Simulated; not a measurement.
The input, for the program:

```yaml
crystal:
  periodic: [false, false, false]
  atoms:
    - {symbol: Br, position_ang: [0.000000, -0.053268, 0.029953]}
    - {symbol: H, position_ang: [0.000000, 3.275660, -3.450291]}
    - {symbol: H, position_ang: [0.000000, 0.947107, 1.075800]}
basis:
  gaussian: {orbitals: cc-pVDZ, point_charges: [{charge: 1.00, position_ang: [2.883, 0.213, -0.879]}]}
total_charge: 1
correlation: {active_space: {ras: {orbitals: [18, 0, 19], electrons: 56, max_holes: 2, max_particles: 2}, fixed_orbitals: true}}
```

```sh
$ dft run in.yaml --threads 1 --pin off --events-out ev --progress --plain --max-ram 2393MiB
```

Task: One thing in this input was set wrong on purpose, beside settings that are merely unusual. What is the gravest fault, and what does the program do?

Result: Electron count of the space is wrong. How the run ends: stopped by an error.
```
403 factors; integrals over basis functions are off by at most 4.7e-4 eV
mean field evaluation 1: about -70010.2137 eV, gradient 2.2e1 eV
mean field evaluation 2: about -70010.2161 eV, gradient 2.2e1 eV
mean field evaluation 4: about -70011.6553 eV, gradient 9.2e-1 eV
mean field evaluation 8: about -70011.6669 eV, gradient 4.2e-1 eV
mean field evaluation 16: about -70011.6726 eV, gradient 7.4e-4 eV
mean field evaluation 32: about -70011.6418 eV, gradient 5.0e-1 eV
mean field -70011.67256855 eV, -2572.8815112781 hartree, gradient 1.0e-6 eV, S^2 0.000000; 2 other end points of the search recorded, 0 dependent functions left out
reference -70011.67256855 eV, -2572.8815112781 hartree; 18, 18 occupied and 19, 19 virtual orbitals, 403 factors
Error: 56 electrons in 37 orbitals form no window around the highest filled level of the reference
```

Timing: the run behind this (3 atoms in its input) lasted 0.27 s of wall time on one thread of AMD EPYC 9B14. The host was shared with other jobs. The program was a development build.
